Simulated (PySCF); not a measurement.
**Frontier levels across methods**

Compound: ethylisocyanate, C3H5NO.
Geometry (PBE0-D3(BJ)/def2-SVP, Å), atoms numbered from 1 in this order:
```xyz
10
C3H5NO angstrom
C     -1.1105   -0.3791    0.0674
C     -0.1614    0.8052    0.0113
N      1.2070    0.4299   -0.1243
C      2.0057   -0.4600   -0.1381
O      2.8654   -1.2573   -0.1681
H     -2.1492   -0.0331    0.1761
H     -1.0440   -0.9797   -0.8523
H     -0.8751   -1.0314    0.9221
H     -0.4237    1.4649   -0.8324
H     -0.2646    1.4218    0.9203
```

Basis pcSseg-2 throughout (PySCF), one geometry. The structure is a single PBE0-D3(BJ)/def2-SVP conformer in the gas phase; no vibrational or solvent corrections.

How do the orbital energies, the gap and the dipole change with the method?

```
  method           kind  HOMO (eV)  LUMO (eV)  gap (eV)  μ (D)  SCF cycles
    BLYP            GGA      -6.51      -0.41      6.10   3.19          16
    OPBE            GGA      -6.60      -0.27      6.33   3.11          16
     PBE            GGA      -6.62      -0.42      6.20   3.17          16
   B97-D            GGA      -6.63      -0.29      6.34   3.18          15
     KT2            GGA      -6.70      -0.43      6.27   3.18          16
    BP86            GGA      -6.72      -0.37      6.35   3.18          16
     KT3            GGA      -6.73      -0.55      6.18   3.14          16
     LDA            LDA      -6.79      -0.61      6.18   3.28          15
   B3LYP  global hybrid      -7.78       0.02      7.80   3.30          14
    PBE0  global hybrid      -8.00       0.34      8.34   3.29          14
mPW1PW91  global hybrid      -8.03       0.32      8.34   3.30          14
      HF   Hartree–Fock     -11.33       2.42     13.76   3.55          12
```

The HOMO spans 4.82 eV, from BLYP down to HF, and the gap runs from 6.10 eV (BLYP) to 13.76 eV (HF). Over the methods BLYP (0 %), OPBE (0 %), PBE (0 %), B97-D (0 %), KT2 (0 %), BP86 (0 %), KT3 (0 %), LDA (0 %), B3LYP (20 %), PBE0 (25 %), mPW1PW91 (25 %), HF (100 %), a straight line through the gap against the share of exact exchange rises by 0.76 eV for each 10 % (correlation coefficient 0.999). The dipole ranges from 3.11 D (OPBE) to 3.55 D (HF). This basis has no diffuse functions.

Run times: 11 timed runs behind this (inputs of 10 atoms) needed 11 to 29 s of wall time each (median 26 s), on one thread of Arm Neoverse V2. Of these: HF/pcSseg-2 NMR shielding, 11 s; PBE0/pcSseg-2 NMR shielding, 19 s; LDA/pcSseg-2 NMR shielding, 22 s; OPBE/pcSseg-2 NMR shielding, 27 s; KT3/pcSseg-2 NMR shielding, 27 s; BLYP/pcSseg-2 NMR shielding, 29 s. Each time covers all that its run computed. The hosts were shared with other jobs, which can slow a run.
